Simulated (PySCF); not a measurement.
# How the numerical set-up moves the result for Mg2

Which parts of the numerical set-up matter for Mg2? Each run edits the base script.

Computed with PySCF 2.14.0. Level: each script names its method and basis.

3 further runs of the same task are left out: 3 that didn't finish.

## 1. The system as given

Mg2: 2 atoms, charge 0, spin multiplicity 1.

Bond lengths: Mg1–Mg2 2.575 Å.

## 2. The base run

Contents of input.py:

```python
from pyscf import gto, scf, mp

mol = gto.M(
    atom='Mg 0 0 0; Mg 0 0 2.575',
    basis='sbkjc',
    ecp={'Mg': 'sbkjc'},
    charge=0,
    spin=0,
    symmetry=True,
    verbose=3,
)
mf = scf.UHF(mol)
mf.kernel()
mp.MP2(mf).kernel()
mf.dip_moment()
print('orbital energies (hartree):', [e[max(0, n-3):n+3].round(4) for e, n in zip(mf.mo_energy, mol.nelec)])
```

On the command line:

```
$ OMP_NUM_THREADS=1 python input.py
```

Its log is not repeated here.

Base result: E(SCF) = -1.519733 Eh, E(MP2) − E(SCF) = -0.03728 Eh, μ = 0.00 D (of the SCF density).

The bond length is a typed value, not an optimised one.

## 3. Cc-pcvdz (core potential off)

Variant 1 changes basis set: sbkjc → cc-pcvdz; core potential: on → off. The core potential changes with it: totals don't compare.

Changes to input.py since step 2:

```diff
@@ -4,4 +4,3 @@
     atom='Mg 0 0 0; Mg 0 0 2.575',
-    basis='sbkjc',
-    ecp={'Mg': 'sbkjc'},
+    basis='cc-pcvdz',
     charge=0,
```

On the command line:

```
$ OMP_NUM_THREADS=1 python input.py
```

What it wrote:

```text
converged SCF energy = -399.175583232042  <S^2> = 4.9895199e-09  2S+1 = 1
E(UMP2) = -399.576468615725  E_corr = -0.400885383683318
E(SCS-UMP2) = -399.568218875248  E_corr = -0.392635643205365
Dipole moment(X, Y, Z, Debye):  0.00000,  0.00000, -0.00000
orbital energies (hartree): [array([-2.2856, -0.3424, -0.1933,  0.0149,  0.0149,  0.0299]), array([-2.2856, -0.3424, -0.1933,  0.0149,  0.0149,  0.0299])]
```

Run time: 0.87 s. Hardware: 1 thread of Intel Xeon Platinum 8559C, shared host; peak memory 0.14 GiB.

Outcome: E(SCF) = -399.175583 Eh, E(MP2) − E(SCF) = -0.40089 Eh, μ = 0.00 D (of the SCF density).

## 4. Core potential off

Variant 2 changes core potential: on → off. The core potential changes with it: totals don't compare.

Changes to input.py since step 2:

```diff
@@ -5,3 +5,2 @@
     basis='sbkjc',
-    ecp={'Mg': 'sbkjc'},
     charge=0,
```

On the command line:

```
$ OMP_NUM_THREADS=1 python input.py
```

What it wrote:

```text
converged SCF energy = -53.921151359964  <S^2> = 1.1368684e-13  2S+1 = 1
E(UMP2) = -53.9285084100419  E_corr = -0.00735705007785562
E(SCS-UMP2) = -53.9290937690255  E_corr = -0.00794240906145708
Dipole moment(X, Y, Z, Debye):  0.00000,  0.00000,  0.00000
orbital energies (hartree): [array([-0.6628, -0.2448, -0.2448, -0.1066, -0.0868, -0.0824]), array([-0.6628, -0.2448, -0.2448, -0.1066, -0.0868, -0.0824])]
```

Wall time 0.61 s (1 thread of Intel Xeon Platinum 8559C, shared host).

The core potential (off) was meant as a poor choice, so the numbers below may not describe Mg2 as the base run means it. This run: E(SCF) = -53.921151 Eh, E(MP2) − E(SCF) = -0.00736 Eh, μ = 0.00 D (of the SCF density).

## 5. 3-21g (core potential off)

Variant 3 changes basis set: sbkjc → 3-21g; core potential: on → off. The core potential changes with it: totals don't compare.

Changes to input.py since step 2:

```diff
@@ -4,4 +4,3 @@
     atom='Mg 0 0 0; Mg 0 0 2.575',
-    basis='sbkjc',
-    ecp={'Mg': 'sbkjc'},
+    basis='3-21g',
     charge=0,
```

On the command line:

```
$ OMP_NUM_THREADS=1 python input.py
```

What it wrote:

```text
converged SCF energy = -396.895742948712  <S^2> = 4.3540282e-11  2S+1 = 1
E(UMP2) = -396.946394030308  E_corr = -0.0506510815961322
E(SCS-UMP2) = -396.951262279001  E_corr = -0.0555193302887558
Dipole moment(X, Y, Z, Debye):  0.00000,  0.00000,  0.00000
orbital energies (hartree): [array([-2.2398, -0.3417, -0.1926,  0.0163,  0.0163,  0.0334]), array([-2.2398, -0.3417, -0.1926,  0.0163,  0.0163,  0.0334])]
```

Wall time 0.63 s (1 thread of Intel Xeon Platinum 8559C, shared host).

Outcome: E(SCF) = -396.895743 Eh, E(MP2) − E(SCF) = -0.05065 Eh, μ = 0.00 D (of the SCF density).

## 6. Cartesian functions on

Variant 4 changes Cartesian functions: off → on.

Changes to input.py since step 2:

```diff
@@ -9,2 +9,3 @@
     symmetry=True,
+    cart=True,
     verbose=3,
```

On the command line:

```
$ OMP_NUM_THREADS=1 python input.py
```

What it wrote:

```text
WARN: This version does not support symmetry Dooh for cartesian GTO basis. Its subgroup D2h is used

converged SCF energy = -1.51973288705188  <S^2> = -1.7763568e-15  2S+1 = 1
E(UMP2) = -1.55701178090587  E_corr = -0.0372788938539882
E(SCS-UMP2) = -1.56239013500983  E_corr = -0.0426572479579477
Dipole moment(X, Y, Z, Debye):  0.00000,  0.00000, -0.00000
orbital energies (hartree): [array([-0.3444, -0.1932,  0.01  ,  0.01  ,  0.022 ]), array([-0.3444, -0.1932,  0.01  ,  0.01  ,  0.022 ])]
```

Wall time 0.61 s (1 thread of Intel Xeon Platinum 8559C, shared host).

Outcome: E(SCF) = -1.519733 Eh (no change), E(MP2) − E(SCF) = -0.03728 Eh, μ = 0.00 D (of the SCF density).

## 7. Comparison

```
                             run  E(SCF) (hartree)  from base (eV)  gap (eV)  functions               after the SCF
                            base         -1.519733               0       n/a         16   MP2 correlation -1.014 eV
   cc-pcvdz (core potential off)       -399.175583  not comparable      5.67         54  MP2 correlation -10.909 eV
core potential off (poor choice)        -53.921151  not comparable      3.76         16   MP2 correlation -0.200 eV
      3-21g (core potential off)       -396.895743  not comparable      5.68         26   MP2 correlation -1.378 eV
          Cartesian functions on         -1.519733          0.0000       n/a        n/a   MP2 correlation -1.014 eV
```

Wall time on 1 thread of Intel Xeon Platinum 8559C, shared host, start-up included: base 0.69 s; cc-pcvdz (core potential off) 0.87 s; core potential off (poor choice) 0.61 s; 3-21g (core potential off) 0.63 s; Cartesian functions on 0.61 s.

With Cartesian functions on the SCF ends at the base energy. Rows marked «poor choice» come from settings spoiled on purpose.
